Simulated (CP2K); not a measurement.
# C3O2 (carbon suboxide): HF/STO-3G, part 2 of 2

CP2K 2026.2. The steps go on from the part before.

## Step 3: The triplet

File gas.inp:

```
&GLOBAL
   PROJECT_NAME gas
   RUN_TYPE ENERGY
   PRINT_LEVEL MEDIUM
&END GLOBAL

&FORCE_EVAL
   METHOD QS
   &DFT
      BASIS_SET_FILE_NAME ./sto_3g.basis
      POTENTIAL_FILE_NAME POTENTIAL
      CHARGE 0
      MULTIPLICITY 3
      SPIN_POLARIZED T
      &QS
         METHOD GAPW
         EPS_DEFAULT 1.0E-10
      &END QS
      &MGRID
         CUTOFF 280
         REL_CUTOFF 50
         NGRIDS 4
      &END MGRID
      &POISSON
         PERIODIC NONE
         POISSON_SOLVER MULTIPOLE
      &END POISSON
      &SCF
         SCF_GUESS ATOMIC
         EPS_SCF 1.0E-06
         MAX_SCF 50
         &OT ON
            MINIMIZER DIIS
            PRECONDITIONER FULL_ALL
         &END OT
         &OUTER_SCF
            EPS_SCF 1.0E-06
            MAX_SCF 10
         &END OUTER_SCF
      &END SCF
      &XC
         &XC_FUNCTIONAL NONE
         &END XC_FUNCTIONAL
         &HF
            FRACTION 1
            &SCREENING
               EPS_SCHWARZ 1.0E-10
               SCREEN_ON_INITIAL_P F
            &END SCREENING
            &INTERACTION_POTENTIAL
               POTENTIAL_TYPE COULOMB
            &END INTERACTION_POTENTIAL
            &MEMORY
               MAX_MEMORY 1050
            &END MEMORY
         &END HF
      &END XC
      &PRINT
         &MOMENTS
            PERIODIC F
            REFERENCE COM
            MAX_MOMENT 1
         &END MOMENTS
         &MO_CUBES
            NLUMO 5
            NHOMO -1
            WRITE_CUBE F
         &END MO_CUBES
         &LOWDIN ON
         &END LOWDIN
         &HIRSHFELD OFF
         &END HIRSHFELD
      &END PRINT
   &END DFT
   &SUBSYS
      &CELL
         ABC [angstrom] 7.6 11.1 9.5
         PERIODIC NONE
      &END CELL
      &COORD
         O      0.309400    -2.066800     1.252900
         C      0.166300    -1.090000     0.652600
         C      0.008600    -0.014800    -0.008100
         C     -0.146600     1.060500    -0.669200
         O     -0.287900     2.037500    -1.269700
      &END COORD
      &TOPOLOGY
         &CENTER_COORDINATES
         &END CENTER_COORDINATES
      &END TOPOLOGY
      &KIND O
         BASIS_SET STO-3G
         POTENTIAL ALL
         LEBEDEV_GRID 194
         RADIAL_GRID 100
      &END KIND
      &KIND C
         BASIS_SET STO-3G
         POTENTIAL ALL
         LEBEDEV_GRID 194
         RADIAL_GRID 100
      &END KIND
   &END SUBSYS
&END FORCE_EVAL
```

On the command line:

```
$ OMP_NUM_THREADS=1 cp2k.psmp gas.inp > gas.out
```

Output:

```text
CP2K| version string:                                       CP2K version 2026.2
 CP2K| Input file name                                                   gas.inp

 GLOBAL| Basis set file name                                      ./sto_3g.basis
 GLOBAL| Potential file name                                           POTENTIAL
 GLOBAL| Coordinate file name                                      __STD_INPUT__
 GLOBAL| Method name                                                        CP2K
 GLOBAL| Project name                                                        gas
 GLOBAL| Run type                                                         ENERGY
 GLOBAL| FFT library                                                       FFTW3
 GLOBAL| Diagonalization library                                       ScaLAPACK
 GLOBAL| Global print level                                               MEDIUM
 GLOBAL| Total number of message passing processes                             1
 GLOBAL| Number of threads for this process                                    1
 GLOBAL| CPU model name                                                  UNKNOWN

 CELL| Volume [angstrom^3]:                                           801.420000
 CELL| Vector a [angstrom]:       7.600     0.000     0.000   |a| =     7.600000
 CELL| Vector b [angstrom]:       0.000    11.100     0.000   |b| =    11.100000
 CELL| Vector c [angstrom]:       0.000     0.000     9.500   |c| =     9.500000
 CELL| Angle (b,c), alpha [degree]:                                    90.000000
 CELL| Angle (a,c), beta  [degree]:                                    90.000000
 CELL| Angle (a,b), gamma [degree]:                                    90.000000
 CELL| Numerically orthorhombic:                                             YES
 CELL| Periodicity                                                          NONE

 GENERATE|  Preliminary Number of Bonds generated:                             0
 GENERATE|  Achieved consistency in connectivity generation.

 PW_GRID| Information for grid number                                          1
 PW_GRID| Cutoff [a.u.]                                                     25.8
 PW_GRID| spherical cutoff:                                                   NO
 PW_GRID|   Bounds   1              0      49                Points:          50
 PW_GRID|   Bounds   2              0      49                Points:          50
 PW_GRID|   Bounds   3              0      49                Points:          50
 PW_GRID| Volume element (a.u.^3)  0.4327E-01     Volume (a.u.^3)      5408.2503
 PW_GRID| Grid span                                                    HALFSPACE

 DFT| Spin unrestricted (spin-polarized) Kohn-Sham calculation               UKS
 DFT| Multiplicity                                                             3
 DFT| Number of spin states                                                    2
 DFT| Charge                                                                   0
 DFT| Self-interaction correction (SIC)                                       NO
 DFT| Cutoffs: density                                              1.000000E-10
 DFT|          gradient                                             1.000000E-10
 DFT|          tau                                                  1.000000E-10
 DFT|          cutoff_smoothing_range                               0.000000E+00
 DFT| XC density smoothing                                                  NONE
 DFT| XC derivatives                                                          PW

 FUNCTIONAL| NO EXCHANGE-CORRELATION FUNCTIONAL USED.

 QS| Method:                                                                GAPW
 QS| Density plane wave grid type                        NON-SPHERICAL FULLSPACE
 QS| Number of grid levels:                                                    4
 QS| Density cutoff [a.u.]:                                                140.0
 QS| Multi grid cutoff [a.u.]: 1) grid level                               140.0
 QS|                           2) grid level                                46.7
 QS|                           3) grid level                                15.6
 QS|                           4) grid level                                 5.2
 QS| Grid level progression factor:                                          3.0
 QS| Relative density cutoff [a.u.]:                                        25.0
 QS| Interaction thresholds: eps_pgf_orb:                                1.0E-05
 QS|                         eps_filter_matrix:                          0.0E+00
 QS|                         eps_core_charge:                            1.0E-12
 QS|                         eps_rho_gspace:                             1.0E-10
 QS|                         eps_rho_rspace:                             1.0E-10
 QS|                         eps_gvg_rspace:                             1.0E-05
 QS|                         eps_ppl:                                    1.0E-02
 QS|                         eps_ppnl:                                   1.0E-07
 QS| GAPW|      One center basis from orbital basis primitives
 QS| GAPW|                   eps_fit:                                    1.0E-04
 QS| GAPW|                   eps_iso:                                    1.0E-12
 QS| GAPW|                   eps_svd:                                    1.0E-08
 QS| GAPW|                   eps_cpc:                                    1.0E-10
 QS| GAPW|   atom-r-grid: quadrature:                                     GC_LOG
 QS| GAPW|      atom-s-grid:  max l :                                          2
 QS| GAPW|      max_l_rho0 :                                                   2

 ATOMIC KIND INFORMATION
[... 183 lines left out ...]
  Decoupling Energy:                                               0.0005928209
[... 4 lines left out ...]
  Decoupling Energy:                                              -0.0000154767
[... 3 lines left out ...]
  Decoupling Energy:                                               0.0000738247
[... 3 lines left out ...]
  Decoupling Energy:                                               0.0001206042
[... 3 lines left out ...]
  Decoupling Energy:                                               0.0001165234
[... 3 lines left out ...]
  Decoupling Energy:                                               0.0000672792
[... 3 lines left out ...]
  Decoupling Energy:                                               0.0000587123
[... 3 lines left out ...]
  Decoupling Energy:                                               0.0000110153
[... 3 lines left out ...]
  Decoupling Energy:                                               0.0000191040
[... 3 lines left out ...]
  Decoupling Energy:                                              -0.0000314878
[... 3 lines left out ...]
  Decoupling Energy:                                              -0.0000419629
[... 3 lines left out ...]
  Decoupling Energy:                                              -0.0000429490
[... 3 lines left out ...]
  Decoupling Energy:                                              -0.0000430683
[... 3 lines left out ...]
  Decoupling Energy:                                              -0.0000432556
[... 3 lines left out ...]
  Decoupling Energy:                                              -0.0000439772
[... 3 lines left out ...]
  Decoupling Energy:                                              -0.0000415878
[... 3 lines left out ...]
  Decoupling Energy:                                              -0.0000410071
[... 3 lines left out ...]
  Decoupling Energy:                                              -0.0000406287
[... 3 lines left out ...]
  Decoupling Energy:                                              -0.0000400529
[... 3 lines left out ...]
  Decoupling Energy:                                              -0.0000394712
[... 3 lines left out ...]
  Decoupling Energy:                                              -0.0000394533
[... 3 lines left out ...]
  Decoupling Energy:                                              -0.0000395608
[... 3 lines left out ...]
  Decoupling Energy:                                              -0.0000396157
[... 3 lines left out ...]
  Decoupling Energy:                                              -0.0000395898
[... 3 lines left out ...]
  Decoupling Energy:                                              -0.0000397536
[... 15 lines left out ...]
  Core Hamiltonian energy:                                    -32.12073719017101
[... 1 line left out ...]
  Exchange-correlation energy:                                  0.00000000000000
[... 5 lines left out ...]
  Total energy:                                              -259.66668640857097
[... 14 lines left out ...]
  Step     Update method      Time    Convergence         Total energy    Change
[... 3 lines left out ...]
  Decoupling Energy:                                              -0.0000398540
[... 3 lines left out ...]
  Decoupling Energy:                                              -0.0000399530
[... 3 lines left out ...]
  Decoupling Energy:                                              -0.0000399488
[... 3 lines left out ...]
  Decoupling Energy:                                              -0.0000399955
[... 3 lines left out ...]
  Decoupling Energy:                                              -0.0000399731
[... 3 lines left out ...]
  Decoupling Energy:                                              -0.0000398547
[... 3 lines left out ...]
  Decoupling Energy:                                              -0.0000397915
[... 3 lines left out ...]
  Decoupling Energy:                                              -0.0000398498
[... 3 lines left out ...]
  Decoupling Energy:                                              -0.0000398534
[... 3 lines left out ...]
  Decoupling Energy:                                              -0.0000398801
[... 3 lines left out ...]
  Decoupling Energy:                                              -0.0000398855
[... 3 lines left out ...]
  Decoupling Energy:                                              -0.0000398870
[... 2 lines left out ...]
  *** SCF run converged in    24 steps ***

  Electronic density on regular grids:        -24.5934764145        9.4065235855
  Core density on regular grids:               34.0000000000        0.0000000000
  Hard and soft densities (Lebedev):          -45.6552392457      -36.2486731720
  Total Rho_soft + Rho1_hard - Rho1_soft      -34.0000424881
  Total charge density (r-space):              -0.0000424881
  Total Rho_soft + Rho0_soft (g-space):        -0.0000427338

  Overlap energy of the core charge distribution:               0.00004775527088
  Self energy of the core charge distribution:               -233.15848031289073
  Core Hamiltonian energy:                                    -32.11277173106708
  Hartree energy:                                              49.02564984916818
  Exchange-correlation energy:                                  0.00000000000000
  Hartree-Fock Exchange energy:                               -32.22244705428884

  GAPW| Exc from hard and soft atomic rho1:                     0.00000000000000
  GAPW| local Eh = 1 center integrals:                        -11.19928697681836

  Total energy:                                              -259.66728847062598

  outer SCF iter =    2 RMS gradient =   0.96E-06 energy =       -259.6672884706
  outer SCF loop converged in   2 iterations or   74 steps

  Integrated spin density:                                          1.9999874493
  Integrated absolute spin density:                                 2.9175488815
  Ideal and single determinant S**2 :                    2.000000       2.348278

 !-----------------------------------------------------------------------------!
                     Mulliken Population Analysis

 #  Atom  Element  Kind  Atomic population (alpha,beta) Net charge  Spin moment
       1     O        1         4.451074     3.677198    -0.128272     0.773876
       2     C        2         2.955022     2.908547     0.136431     0.046476
       3     C        2         3.187790     2.828527    -0.016317     0.359263
       4     C        2         2.954974     2.908634     0.136392     0.046340
       5     O        1         4.451139     3.677095    -0.128234     0.774045
 # Total charge and spin       18.000000    16.000000    -0.000000     2.000000

 !-----------------------------------------------------------------------------!

 LOWDIN POPULATION ANALYSIS

 #  Atom  Element  Kind  Atomic population (alpha,beta) Net charge  Spin moment
       1     O        1         4.386639     3.633339    -0.019978     0.753300
       2     C        2         3.012152     2.938230     0.049618     0.073922
       3     C        2         3.202394     2.856877    -0.059271     0.345517
       4     C        2         3.012104     2.938305     0.049591     0.073798
       5     O        1         4.386712     3.633248    -0.019960     0.753464
 # Total charge and spin       18.000000    16.000000    -0.000000     2.000000

 ELECTRIC/MAGNETIC MOMENTS
  Reference Point [Bohr]              7.17964148     10.48786327      8.97636594
  Charges
    Electronic=    -34.00000000    Core=    34.00000000    Total=    -0.00000000
  Dipoles are based on the traditional operator.
  Dipole moment [Debye]
    X= -0.1220194E-02 Y=  0.7038821E-05 Z=  0.9045821E-04  Total=      0.0012236

  Eigenvalues of the occupied subspace spin            1
 ---------------------------------------------
     -20.41485087    -20.41483860    -11.11828310    -11.11816534
     -11.07459481     -1.45817599     -1.45797609     -1.03739469
      -0.85217121     -0.66032109     -0.65468453     -0.63857492
      -0.63021790     -0.62858537     -0.60102325     -0.39109324
      -0.38473172     -0.15533057
 Fermi Energy [eV] :   -4.226760

  Eigenvalues of the occupied subspace spin            2
 ---------------------------------------------
     -20.39142429    -20.39141411    -11.11621635    -11.11607692
     -11.06765842     -1.36938736     -1.36888112     -0.98549473
      -0.81726897     -0.61262282     -0.59719471     -0.55857838
      -0.51171394     -0.50495838     -0.44748133     -0.30860398
 Fermi Energy [eV] :   -8.397541

  Using OT eigensolver for additional unoccupied orbitals spin            1
  Lowest Eigenvalues of the unoccupied subspace spin            1
 -----------------------------------------------------
 OT| Eigensolver reached convergence in 19 iterations
       0.23973075      0.42698963      0.49712097      0.51328520
       0.73467335

  Using OT eigensolver for additional unoccupied orbitals spin            2
  Lowest Eigenvalues of the unoccupied subspace spin            2
 -----------------------------------------------------
 OT| Eigensolver reached convergence in 61 iterations
       0.12517143      0.28619055      0.33632781      0.53246215
       0.55137230

 HOMO - LUMO gap [eV] :   10.750165
 HOMO - LUMO gap [eV] :   11.803629

 ENERGY| Total FORCE_EVAL ( QS ) energy [hartree]           -259.667288470625977

 MEMORY| Estimated peak process memory [MiB]                                 472

 -------------------------------------------------------------------------------
 ----                             MULTIGRID INFO                            ----
 -------------------------------------------------------------------------------
 count for grid        1:           1189          cutoff [a.u.]          140.00
 count for grid        2:            251          cutoff [a.u.]           46.67
 count for grid        3:             76          cutoff [a.u.]           15.56
 count for grid        4:              0          cutoff [a.u.]            5.19
 total gridlevel count  :           1516

 -------------------------------------------------------------------------------
 -                                                                             -
 -                                T I M I N G                                  -
 -                                                                             -
 -------------------------------------------------------------------------------
 SUBROUTINE                       CALLS  ASD         SELF TIME        TOTAL TIME
                                MAXIMUM       AVERAGE  MAXIMUM  AVERAGE  MAXIMUM
 CP2K                                 1  1.0    0.010    0.010   24.914   24.914
 qs_energies                          1  2.0    0.000    0.000   24.654   24.654
 scf_env_do_scf                       1  3.0    0.000    0.000   24.105   24.105
 scf_env_do_scf_inner_loop           74  4.0    0.006    0.006   23.457   23.457
 fft_wrap_pw1pw2                   1490  9.3    0.021    0.021   17.867   17.867
 fft_wrap_pw1pw2_140                596 10.1    0.120    0.120   16.348   16.348
 qs_ks_update_qs_env                 76  5.0    0.000    0.000   13.246   13.246
 rebuild_ks_matrix                   74  6.0    0.000    0.000   13.241   13.241
 qs_ks_build_kohn_sham_matrix        74  7.0    0.011    0.011   13.241   13.241
 fft3d_s                           1491 11.3   10.059   10.059   10.067   10.067
 qs_rho_update_rho_low               75  5.0    0.001    0.001    9.871    9.871
 calculate_rho_elec                 150  6.0    0.435    0.435    9.851    9.851
 density_rs2pw                      150  7.0    0.007    0.007    8.934    8.934
 sum_up_and_integrate                74  8.0    0.001    0.001    6.467    6.467
 integrate_v_rspace                 148  9.0    0.005    0.005    6.466    6.466
 -------------------------------------------------------------------------------

 -------------------------------------------------------------------------------
```

Wall time 25 s (1 thread of Arm Neoverse V1, shared host); peak memory 0.46 GiB.

## Step 4: What came out

What follows sums up all 2 parts.

At HF/STO-3G:

| quantity | value |
| --- | --- |
| singlet: total energy | -259.76598 Eh |
| singlet: dipole moment | 0.00 D |
| singlet: HOMO energy | -7.61 eV |
| singlet: LUMO energy | 5.48 eV |
| singlet: HOMO–LUMO gap | 13.09 eV |
| triplet: total energy | -259.66729 Eh |
| triplet: dipole moment | 0.00 D |
| triplet: HOMO energy (highest over α and β) | -4.23 eV |
| triplet: LUMO energy (lowest over α and β) | 3.41 eV |
| triplet: ⟨S²⟩ | 2.348 |
| vertical energy of the triplet above the singlet | 2.686 eV |

In words: At this shape the triplet lies 2.69 eV (62 kcal/mol) above the singlet. In a minimal basis such a difference can be off by several eV, whatever the method. ⟨S²⟩ (triplet) is 2.35 where a pure triplet has 2.00: the reference is spin-contaminated.
